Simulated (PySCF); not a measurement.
**CF (SMILES [C]F) at U-wB97X/cc-pVTZ**

What is the vertical doublet–quartet gap of CF at U-wB97X/cc-pVTZ? Input form: a Python script.

The calculation is run with PySCF 2.14.0.

4 further runs of the same task are left out: 4 set aside as unsound or not needed. Runs told in other sessions of the task aren't counted.

**1. The molecule**

CF: 2 atoms, total charge 0, spin state doublet. As SMILES, `[C]F`. The coordinates come from a GFN2-xTB relaxation.

Bond lengths: C1–F2 1.274 Å.

**2. The energy at U-wB97X/cc-pVTZ**

Contents of run.py:

```python
from pyscf import gto, dft

mol = gto.M(
    atom='''
C        0.000000       0.000000       0.000000
F        0.000000       0.000000       1.274400
''',
    spin=1,
    verbose=3,
    basis='cc-pvtz',
    max_memory=1860,
)

mf = dft.UKS(mol, xc='wb97x')
mf.conv_tol = 1e-10
mf.grids.level = 5
mf.kernel()
if not mf.converged:
    mf = mf.newton().run(mf.mo_coeff, mf.mo_occ)

e_final = mf.e_tot
print('E(%s) = %.9f' % ('WB97X', e_final))
```

Started as:

```
$ OMP_NUM_THREADS=1 python run.py
```

Output:

```text
WARN: HOMO -0.0590049942770832 >= LUMO -0.0590049942770836

converged SCF energy = -137.799492478131  <S^2> = 0.75398948  2S+1 = 2.0039855
E(WB97X) = -137.799492478
```

Wall time 7.8 s (1 thread of Arm Neoverse V1, shared host); peak memory 0.29 GiB.

**3. The quartet at the same level**

Contents of geometry.xyz:

```xyz
2

C      0.000000     0.000000     0.000000
F      0.000000     0.000000     1.274400
```

Contents of calc.py:

```python
from pyscf import gto, dft

system = gto.M(
    atom='geometry.xyz',
    charge=0,
    max_memory=1860,
    spin=3,
    verbose=3,
    basis='cc-pvtz',
)

mf = dft.UKS(system)
mf.xc = 'wb97x'
mf.conv_tol = 1e-10
mf.grids.level = 5
mf.kernel()
if not mf.converged:
    mf = mf.newton().run(mf.mo_coeff, mf.mo_occ)

etot = mf.e_tot
print('E(%s) = %.9f' % ('WB97X', etot))
```

Started as:

```
$ OMP_NUM_THREADS=1 python calc.py
```

Output:

```text
WARN: HOMO -0.0590049942770564 >= LUMO -0.410064345056989

converged SCF energy = -137.663496199962  <S^2> = 3.7541651  2S+1 = 4.002082
E(WB97X) = -137.663496200
```

Run time: 7.2 s. Hardware: 1 thread of Arm Neoverse V1, shared host; peak memory 0.29 GiB.

**4. Results**

Level: U-wB97X/cc-pVTZ.

```
                                        quantity          value
                           doublet: total energy  -137.79949 Eh
                          doublet: dipole moment         0.77 D
     doublet: HOMO energy (highest over α and β)       -8.66 eV
      doublet: LUMO energy (lowest over α and β)       -0.10 eV
                                   doublet: ⟨S²⟩          0.754
                           quartet: total energy  -137.66350 Eh
                          quartet: dipole moment         0.48 D
     quartet: HOMO energy (highest over α and β)       -9.14 eV
      quartet: LUMO energy (lowest over α and β)       -4.71 eV
                                   quartet: ⟨S²⟩          3.754
vertical energy of the quartet above the doublet       3.701 eV
```

What this shows: At this shape the quartet lies 3.70 eV (357 kJ/mol) above the doublet.
